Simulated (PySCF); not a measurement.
C₄H₆. Atoms are numbered in the order given.

```xyz
10

C     -0.1091     1.8510     0.0000
C      0.4009     0.6058     0.0000
C     -0.4009    -0.6058     0.0000
C      0.1091    -1.8510     0.0000
H     -1.1918     2.0188     0.0000
H      0.5344     2.7347     0.0000
H      1.4909     0.4692     0.0000
H     -1.4909    -0.4692     0.0000
H     -0.5344    -2.7347     0.0000
H      1.1918    -2.0188     0.0000
```

The structure is a stationary point at r2SCAN-D4/def2-SVP. The values are those of a single conformer.

The numbers are results of B3LYP/def2-TZVP in PySCF, not measurements.

ESP charges are fitted to the potential on shells at 1.4 to 2.0 van der Waals radii. Atomic charges (e):

```
atom  meta-Löwdin  ESP fit  Mulliken    IAO  Löwdin
----  -----------  -------  --------  -----  ------
C1          -0.25    -0.53     -0.27  -0.31   -0.20
C2          -0.09    -0.01     -0.06  -0.13   -0.19
C3          -0.09    -0.01     -0.06  -0.13   -0.19
C4          -0.25    -0.53     -0.27  -0.31   -0.20
H5           0.11     0.21      0.11   0.14    0.12
H6           0.12     0.20      0.12   0.15    0.12
H7           0.11     0.13      0.10   0.14    0.14
H8           0.11     0.13      0.10   0.14    0.14
H9           0.12     0.20      0.12   0.15    0.12
H10          0.11     0.21      0.11   0.14    0.12
```

Computed Mayer and Wiberg (Löwdin basis) orders of the bonds:
| bond | Mayer | Wiberg |
|---|---|---|
| C1–C2 | 1.82 | 2.09 |
| C2–C3 | 1.08 | 1.32 |
| C3–C4 | 1.82 | 2.09 |
| C1–H5 | 0.96 | 0.89 |
| C1–H6 | 0.97 | 0.90 |
| C2–H7 | 0.95 | 0.82 |
| C3–H8 | 0.95 | 0.82 |
| C4–H9 | 0.97 | 0.90 |
| C4–H10 | 0.96 | 0.89 |
